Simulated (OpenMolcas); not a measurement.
# A workflow on CH5BO (SMILES CBO), part 2 of 3

OpenMolcas 26.06. The steps go on from the part before.

### 5 The energy along one coordinate at SC-NEVPT2(2,2)/ANO-RCC-VDZP (DKH2, pt2 variant SC-NEVPT2) (run 4)

Input file step4.input:

```
* CH5BO NEVPT2
>>> COPY $CurrDir/step2.RasOrb $Project.RasOrb
>>> ForEach K in (1, 2, 3, 4, 5, 6, 7, 8, 9)
&GATEWAY
Coord=$CurrDir/point$K.xyz
Basis=ANO-RCC-VDZP
Group=NoSym
&SEWARD
&RASSCF
FileOrb=$Project.RasOrb
Spin=1
Nactel=2 0 0
Inactive=11
Ras2=2
OrbListing=Nothing
OrbAppear=Compact
&CASPT2
SC-NEVPT2
Frozen=3
>>> EndDo
```

Launch:

```console
export MOLCAS_MEM=1860
pymolcas step4.input > step4.log
```

The program printed:

```text
--- Start Module: gateway ---

                                              &GATEWAY

                       available to each process: 1.9 GB of memory, 1 thread

++    Symmetry information:
      ---------------------

                    Character Table for C1

                             E
                    a        1  x, y, xy, Rz, z, xz, Ry, yz, Rx, I
--

++    Basis set information:
      ----------------------

      Basis set label: C.ANO-RCC...3S2P1D.

      Electronic valence basis set:
      ------------------
      Associated Effective Charge   6.000000 au
      Associated Actual Charge      6.000000 au
      Nuclear Model: Point charge

      Shell  nPrim  nBasis  Cartesian Spherical Contaminant
         s      14       3        X
         p       9       2        X
         d       4       1                 X

      Basis set label: B.ANO-RCC...3S2P1D.

      Electronic valence basis set:
      ------------------
      Associated Effective Charge   5.000000 au
      Associated Actual Charge      5.000000 au
      Nuclear Model: Point charge

      Shell  nPrim  nBasis  Cartesian Spherical Contaminant
         s      14       3        X
         p       9       2        X
         d       5       1                 X

      Basis set label: O.ANO-RCC...3S2P1D.

      Electronic valence basis set:
      ------------------
      Associated Effective Charge   8.000000 au
      Associated Actual Charge      8.000000 au
      Nuclear Model: Point charge

      Shell  nPrim  nBasis  Cartesian Spherical Contaminant
         s      14       3        X
         p       9       2        X
         d       4       1                 X

      Basis set label: H.ANO-RCC...2S1P.

      Electronic valence basis set:
      ------------------
      Associated Effective Charge   1.000000 au
      Associated Actual Charge      1.000000 au
      Nuclear Model: Point charge

      Shell  nPrim  nBasis  Cartesian Spherical Contaminant
         s       8       2        X
         p       4       1        X
--

++    Molecular structure info:
      -------------------------

                    ************************************************
                    **** Cartesian Coordinates / bohr, angstrom ****
                    ************************************************

     Center  Label                x              y              z                     x              y              z
        1      C1              -1.349229       1.245651      -0.646581             -0.713981       0.659170      -0.342156
        2      B2               0.781249      -0.550345       0.307353              0.413419      -0.291230       0.162644
        3      O3               0.274613      -3.041382       0.638811              0.145319      -1.609430       0.338044
[... 4 lines of this table left out ...]
        8      H8               1.706081      -3.986434       1.228594              0.902819      -2.109530       0.650144

                    ***************************************
                    *    InterNuclear Distances / bohr    *
                    ***************************************

               1 C1            2 B2            3 O3            4 H4            5 H5            6 H6
    1 C1       0.000000
    2 B2       2.945254        0.000000
    3 O3       4.761065        2.563554        0.000000
    4 H4       1.855710        4.056534        4.969722        0.000000
    5 H5       2.070845        4.143413        6.129841        3.193933        0.000000
    6 H6       2.070798        4.143217        6.129534        3.194011        3.293004        0.000000
    7 H7       4.577905        2.280497        4.170826        6.091830        5.211236        5.211973
    8 H8       6.342390        3.675691        1.813854        6.752262        7.568999        7.569154

               7 H7            8 H8
    7 H7       0.000000
    8 H8       4.384523        0.000000

                    *******************************************
                    *    InterNuclear Distances / angstrom    *
                    *******************************************

               1 C1            2 B2            3 O3            4 H4            5 H5            6 H6
    1 C1       0.000000
    2 B2       1.558562        0.000000
    3 O3       2.519447        1.356574        0.000000
    4 H4       0.982000        2.146625        2.629864        0.000000
    5 H5       1.095844        2.192600        3.243772        1.690156        0.000000
    6 H6       1.095819        2.192496        3.243610        1.690198        1.742583        0.000000
    7 H7       2.422523        1.206787        2.207106        3.223658        2.757668        2.758057
    8 H8       3.356248        1.945092        0.959850        3.573143        4.005342        4.005424

               7 H7            8 H8
    7 H7       0.000000
    8 H8       2.320189        0.000000

[... 87 lines left out ...]
      Nuclear repulsion energy =   67.02136601
[... 90 lines left out ...]
      energy=    -140.510190
[... 15 lines left out ...]
      RASSCF energy for state  1                   -140.51019027
[... 91 lines left out ...]
      Natural orbitals for root   1 are written to the RASORB.1 file
[... 92 lines left out ...]
  FINAL PC-NEVPT2 RESULT:
[... 15 lines left out ...]
      Reference energy:        -140.5101902678
[... 304 lines left out ...]
                                         RASSCF iterations: Energy and convergence statistics
[... 22 lines left out ...]
      conf/sym  11     Coeff  Weight
[... 24 lines left out ...]
      Final state energy(ies):
[... 82 lines left out ...]
      Spin density orbitals for root   1 are written to the SPDORB.1 file
[... 93 lines left out ...]
      Reference energy:        -140.5213767974
[... 16 lines left out ...]
      Total energy:            -140.9366384539
[... 311 lines left out ...]
      Convergence after 10 iterations
[... 16 lines left out ...]
      Natural orbitals and occupation numbers for root  1
[... 23 lines left out ...]
::    RASSCF root number  1 Total energy:   -140.51710298
[... 91 lines left out ...]
 ###    WARNING: User changed nr of frozen orbitals.                         ###
[... 84 lines left out ...]
      Total energy:            -140.9318044296
[... 15 lines left out ...]
      Reference weight:           0.88297
[... 317 lines left out ...]
      Note: transformation to natural orbitals
[... 12 lines left out ...]
      *                                                    Final results                                                     *
[... 20 lines left out ...]
      Von Neumann Entropy (Root   1) =  0.14211
[... 136 lines left out ...]
      Imaginary shift                            0.00
[... 40 lines left out ...]
      Reference weight:           0.88234
[... 27 lines left out ...]
::    SC-NEVPT2 Root  1     Total energy:   -140.91070380
[... 306 lines left out ...]
      printout of CI-coefficients larger than  0.05 for root  1
[... 12 lines left out ...]
++    Final optimization conditions:
[... 46 lines left out ...]
      Dipole Moment (debye):
[... 123 lines left out ...]
 Compute H0 matrices for state    1
[... 29 lines left out ...]
  FINAL SC-NEVPT2 RESULT:
[... 235 lines left out ...]
      Nuclear repulsion energy =   64.75078637
[... 90 lines left out ...]
      energy=    -140.424883
[... 15 lines left out ...]
      RASSCF energy for state  1                   -140.42488306
[... 89 lines left out ...]
      Natural orbitals for root   1 are written to the RASORB.1 file
[... 92 lines left out ...]
  FINAL PC-NEVPT2 RESULT:
[... 15 lines left out ...]
      Reference energy:        -140.4248830567
[... 302 lines left out ...]
                                         RASSCF iterations: Energy and convergence statistics
[... 22 lines left out ...]
      conf/sym  11     Coeff  Weight
[... 24 lines left out ...]
      Final state energy(ies):
[... 80 lines left out ...]
      Spin density orbitals for root   1 are written to the SPDORB.1 file
[... 93 lines left out ...]
      Reference energy:        -140.3917321518
[... 16 lines left out ...]
      Total energy:            -140.7973093140
[... 309 lines left out ...]
      Convergence after  9 iterations
[... 16 lines left out ...]
      Natural orbitals and occupation numbers for root  1
[... 23 lines left out ...]
::    RASSCF root number  1 Total energy:   -140.36858259
[... 89 lines left out ...]
 ###    WARNING: User changed nr of frozen orbitals.                         ###
[... 84 lines left out ...]
      Total energy:            -140.7712564795
[... 15 lines left out ...]
      Reference weight:           0.88412
[... 315 lines left out ...]
      Note: transformation to natural orbitals
[... 12 lines left out ...]
      *                                                    Final results                                                     *
[... 20 lines left out ...]
      Von Neumann Entropy (Root   1) =  0.96745
[... 23 lines left out ...]
++    Molecular properties:
      ---------------------

      Charge (e):
                      =   -0.0000
      Dipole Moment (debye):
      Origin of the operator (angstrom)=    1.9012    0.5861    0.4212
                   X=  1.8207E+00               Y=  2.6854E-01               Z=  4.6988E-01           Total=  1.8994E+00
      Quadrupole Moment (debye*angstrom):
      Origin of the operator (angstrom)=    1.9012    0.5861    0.4212
                  XX= -2.1431E+01              XY= -2.7792E+00              XZ=  1.1756E-01              YY= -1.9295E+01
                  YZ= -9.2623E-01              ZZ= -1.9776E+01
      In traceless form (debye*angstrom)
                  XX= -1.8951E+00              XY= -4.1689E+00              XZ=  1.7635E-01              YY=  1.3084E+00
                  YZ= -1.3893E+00              ZZ=  5.8670E-01
--

      LoProp population analysis for root number:  1
      -----------------------------------------------

++    LoProp analysis:
      ----------------

++    Static properties:
      ------------------

      LoProp Charges per center

                   C1       B2       O3       H4       H5       H6       H7       H8
      Nuclear      6.0000   5.0000   8.0000   1.0000   1.0000   1.0000   1.0000   1.0000
      Electronic  -6.3124  -4.6663  -8.5401  -1.0053  -0.8893  -0.8893  -1.0475  -0.6498

      Total       -0.3124   0.3337  -0.5401  -0.0053   0.1107   0.1107  -0.0475   0.3502
--

      Natural Bond Order analysis for root number:  1

++    Natural Bond Order analysis
      ---------------------------
      Based on LoProp computed density
      -------------------------------------------------------------------------------------
      Atom A       Atom B       Bond Order
      -------------------------------------------------------------------------------------
      NBO located      0.998 non-bonded electrons on atom C1
      NBO located      0.992 non-bonded electrons on atom B2
      NBO located      0.998 non-bonded electrons on atom O3
      The remaining   11.226 electrons are to be considered as diffuse
--

--

      Average orbitals are written to the RASORB file
      Natural orbitals for root   1 are written to the RASORB.1 file
      Spin density orbitals for root   1 are written to the SPDORB.1 file

--- Stop Module: rasscf /rc=_RC_ALL_IS_WELL_ ---
--- Module rasscf spent 1 second ---

--- Start Module: caspt2 ---

                                              &CASPT2

                       available to each process: 1.9 GB of memory, 1 thread

 ###############################################################################
 ###    WARNING: User changed nr of frozen orbitals.                         ###
 ###############################################################################

++    Wave function specifications:
      -----------------------------

      Number of closed shell electrons          16
      Number of electrons in active shells       2
      Max number of holes in RAS1 space          0
      Max number of electrons in RAS3 space      0
      Number of inactive orbitals                8
      Number of active orbitals                  2
      Number of secondary orbitals              54
      Spin quantum number                      0.0
      State symmetry                             1
      Number of CSFs                             3
      Number of CASSCF root(s) available         1
      NEVPT2 state passed to geometry opt.       1
      A file JOBMIX will be created
      This is a CASSCF or RASSCF reference function
--

++    Orbital specifications:
      -----------------------

      Symmetry species                           1
                                                 a
      Frozen orbitals                            3
      Inactive orbitals                          8
      Active orbitals                            2
      Secondary orbitals                        54
      Deleted orbitals                           0
      Number of basis functions                 67
--

++    NEVPT2 specifications:
      ----------------------

      Type of calculation                        SS-NEVPT2
      Internal contraction for energies          partially and strongly contracted
                                                 (PC-NEVPT2 and SC-NEVPT2)
      Denominator threshold for SC-NEVPT2        1.00E-09
      Fock operator                              state-specific
      0th-order Hamiltonian                      DYALL
      IPEA shift                                 0.00
      Real shift                                 0.00
      Imaginary shift                            0.00
      The input orbitals will be transformed to quasi-canonical
--

--------------------------------------------------------------------------------
 Estimated memory requirements:
  POLY3 :                   250070
  RHS:                      311652
  SIGMA :                   356920
  PRPCTL:                        0
 Available workspace:    232487458

++ NEVPT2 computation for group   1

********************************************************************************
 Multi-State initialization phase begins for group   1
--------------------------------------------------------------------------------
********************************************************************************
 Compute H0 matrices for state    1
--------------------------------------------------------------------------------
--------------------------------------------------------------------------------
 H0 matrices have been computed.

********************************************************************************
  NEVPT2 EQUATION SOLUTION
--------------------------------------------------------------------------------

  Total nr of NEVPT2 parameters:
   Before reduction:      157070
   After  reduction:      150469

 Variance of |WF0>:       1.4693343689
-----------------------------------------------------------------------------------------------------------------------------

  FINAL PC-NEVPT2 RESULT:

      Reference energy:        -140.3583022373
      E2 (Non-variational):      -0.4006971845
      E2 (Variational):          -0.4006971845
      Total energy:            -140.7589994218
      Residual norm:              0.0000000000
      Reference weight:           0.88484

      Contributions to the PC-NEVPT2 correlation energy
      Active & Virtual Only:         -0.0001762538
      One Inactive Excited:          -0.0372349473
      Two Inactive Excited:          -0.3632859833

  FINAL SC-NEVPT2 RESULT:

      Reference energy:        -140.3583022373
      E2 (Non-variational):      -0.4006626623
      E2 (Variational):          -0.4006626623
      Total energy:            -140.7589648996
      Residual norm:              0.0000000000
      Reference weight:           0.88491

      Contributions to the SC-NEVPT2 correlation energy
      Active & Virtual only:         -0.0001762602
      One Inactive Excited:          -0.0372014667
      Two Inactive Excited:          -0.3632849355

   (Skip denominator check etc. with SC-NEVPT2 wavefunction)

   (Skipping property calculation,
    use PROP keyword to activate)
--

  Total SC-NEVPT2 energies:
::    SC-NEVPT2 Root  1     Total energy:   -140.75896490

  A NEW JOBIPH FILE NAMED 'JOBMIX' IS PREPARED.
********************************************************************************
--- Stop Module: caspt2 /rc=_RC_ALL_IS_WELL_ ---

>>> END FOREACH

.##################.
.# Happy landing! #.
.##################.

    Timing: Wall=58.83 User=49.76 System=8.83
```

It took 59 s on 1 thread of Intel Xeon 6975P-C (Granite Rapids), shared host; peak memory 0.43 GiB.

The scan, from its lowest point:

| H4–C1 (Å) | energy (kJ/mol) |
| --- | --- |
| 0.982 | 28.2 |
| 1.092 | 0.0 |
| 1.201 | 12.8 |
| 1.365 | 68.1 |
| 1.583 | 161.9 |
| 1.856 | 270.7 |
| 2.183 | 365.8 |
| 2.620 | 434.4 |
| 3.275 | 466.5 |

[end of part 2 of 3]
